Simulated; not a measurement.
A run for the program: R-PBE/def2-TZVPPD on NH3 (SMILES N) with ghost functions, monomers drawn apart or pushed together. Files ending in .json are basis or fitting sets from the Basis Set Exchange.

Input:
```yaml
crystal:
  periodic: [false, false, false]
  atoms:
    - {symbol: N, position_ang: [-0.12997870, -0.12656687, -0.16964625]}
    - {symbol: H, position_ang: [-0.35564715, 0.83948725, 0.03754899]}
    - {symbol: H, position_ang: [-0.91526728, -0.69402891, 0.12766004]}
    - {symbol: H, position_ang: [0.66495904, -0.38287252, 0.40425204]}
basis:
  gaussian:
    orbitals: def2-TZVPPD.json
    ghost_atoms:
      - {symbol: C, position_ang: [0.58038028, -0.16774201, 3.63634007]}
      - {symbol: O, position_ang: [-0.28947286, 0.17562489, 4.26166074]}
hamiltonian:
  xc: {name: PBE}
scf: {lower_state_search: off}
```

Q: Predict the final total energy.

A: -56.5127 hartree.
